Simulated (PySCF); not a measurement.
Ethylisocyanate, C₃H₅NO.
Atom-mapped SMILES: `[CH3:1][CH2:2][N:3]=[C:4]=[O:5]` (hydrogens: H6, H7, H8 on C1; H9, H10 on C2)

The same species was optimised twice, with GFN2-xTB and with PBE0-D3(BJ)/def2-SVP (PySCF), and the same property calculations (PySCF, gas phase) were run on both structures.

```json
{"coordinate": "C1–H6 (Å)", "GFN2-xTB": "1.087", "PBE0-D3(BJ)/def2-SVP": "1.100", "change": "+0.013"}
{"coordinate": "C1–H7 (Å)", "GFN2-xTB": "1.088", "PBE0-D3(BJ)/def2-SVP": "1.100", "change": "+0.012"}
{"coordinate": "C1–H8 (Å)", "GFN2-xTB": "1.088", "PBE0-D3(BJ)/def2-SVP": "1.101", "change": "+0.013"}
{"coordinate": "C4=O5 (Å)", "GFN2-xTB": "1.160", "PBE0-D3(BJ)/def2-SVP": "1.173", "change": "+0.013"}
{"coordinate": "N3=C4 (Å)", "GFN2-xTB": "1.186", "PBE0-D3(BJ)/def2-SVP": "1.196", "change": "+0.010"}
{"coordinate": "C2–H9 (Å)", "GFN2-xTB": "1.094", "PBE0-D3(BJ)/def2-SVP": "1.103", "change": "+0.009"}
{"coordinate": "C2–H10 (Å)", "GFN2-xTB": "1.096", "PBE0-D3(BJ)/def2-SVP": "1.103", "change": "+0.007"}
{"coordinate": "C2–N3 (Å)", "GFN2-xTB": "1.419", "PBE0-D3(BJ)/def2-SVP": "1.425", "change": "+0.006"}
{"coordinate": "C1–C2 (Å)", "GFN2-xTB": "1.525", "PBE0-D3(BJ)/def2-SVP": "1.519", "change": "-0.006"}
{"coordinate": "N3–C4–O5 (°)", "GFN2-xTB": "169.5", "PBE0-D3(BJ)/def2-SVP": "174.7", "change": "+5.2"}
{"coordinate": "H9–C2–H10 (°)", "GFN2-xTB": "108.2", "PBE0-D3(BJ)/def2-SVP": "105.9", "change": "-2.3"}
{"coordinate": "N3–C2–H9 (°)", "GFN2-xTB": "106.7", "PBE0-D3(BJ)/def2-SVP": "108.2", "change": "+1.5"}
{"coordinate": "C2–N3–C4 (°)", "GFN2-xTB": "145.6", "PBE0-D3(BJ)/def2-SVP": "146.9", "change": "+1.3"}
{"coordinate": "H6–C1–H8 (°)", "GFN2-xTB": "108.9", "PBE0-D3(BJ)/def2-SVP": "108.2", "change": "-0.7"}
{"coordinate": "H6–C1–H7 (°)", "GFN2-xTB": "108.9", "PBE0-D3(BJ)/def2-SVP": "108.1", "change": "-0.8"}
{"coordinate": "C1–C2–N3 (°)", "GFN2-xTB": "112.7", "PBE0-D3(BJ)/def2-SVP": "113.5", "change": "+0.8"}
{"coordinate": "C2–C1–H6 (°)", "GFN2-xTB": "109.7", "PBE0-D3(BJ)/def2-SVP": "110.4", "change": "+0.7"}
{"coordinate": "C1–C2–N3–C4 (°)", "GFN2-xTB": "-27", "PBE0-D3(BJ)/def2-SVP": "-7", "change": "+20"}
```

Rotational constants: A = 16518, B = 2846, C = 2510 MHz (GFN2-xTB) against A = 15864, B = 2842, C = 2486 MHz (PBE0-D3(BJ)/def2-SVP).

On the GFN2-xTB structure: HOMO (eV) -7.97 [PBE0/pcSseg-1]; LUMO (eV) 0.83 [PBE0/pcSseg-1]; dipole (D) 3.29 [PBE0/pcSseg-1]; GIAO shielding of C1 (ppm) 165.6 [PBE0/pcSseg-1]; GIAO shielding of C2 (ppm) 148.0 [PBE0/pcSseg-1]; GIAO shielding of N3 (ppm) 221.2 [PBE0/pcSseg-1]; GIAO shielding of C4 (ppm) 62.9 [PBE0/pcSseg-1]; GIAO shielding of O5 (ppm) 201.0 [PBE0/pcSseg-1].

**Question.** What do these properties become on the PBE0-D3(BJ)/def2-SVP structure?

**Answer.** 
| property | level | on GFN2-xTB | on PBE0-D3(BJ)/def2-SVP | change |
| --- | --- | --- | --- | --- |
| HOMO (eV) | PBE0/pcSseg-1 | -7.97 | -7.97 | 0.00 |
| LUMO (eV) | PBE0/pcSseg-1 | 0.83 | 0.94 | +0.11 |
| dipole (D) | PBE0/pcSseg-1 | 3.29 | 3.32 | +0.03 |
| energy, GFN2-xTB geometry as zero (kcal/mol) | PBE0/pcSseg-1 | 0.0 | -0.8 | -0.8 |
| GIAO shielding of C1 (ppm) | PBE0/pcSseg-1 | 165.6 | 164.3 | -1.3 |
| GIAO shielding of C2 (ppm) | PBE0/pcSseg-1 | 148.0 | 146.2 | -1.8 |
| GIAO shielding of N3 (ppm) | PBE0/pcSseg-1 | 221.2 | 218.7 | -2.5 |
| GIAO shielding of C4 (ppm) | PBE0/pcSseg-1 | 62.9 | 60.7 | -2.2 |
| GIAO shielding of O5 (ppm) | PBE0/pcSseg-1 | 201.0 | 197.6 | -3.4 |

The heavy atoms differ by 0.051 Å rms after alignment. Among all bonds C1–H6, C1–H7, C1–H8 and C4=O5 change most and about equally (+0.012 to +0.013 Å). Changes are differences of the printed values. Neither structure is proved a minimum here.

Shape of the structure used: `[CH3:1][CH2:2][N:3]=[C:4]=[O:5]`: C1–C2–N3–C4 -7°.

Wall time of the runs with 10 atoms in the input: PBE0/pcSseg-1 NMR shielding (2 runs), 9.1 to 14 s each; PBE0-D3(BJ)/def2-SVP geometry optimisation, 20 s. They ran on one thread of Arm Neoverse V1 (where recorded). This isn't a like-for-like benchmark. Some hosts were shared with other jobs, which can slow a run.
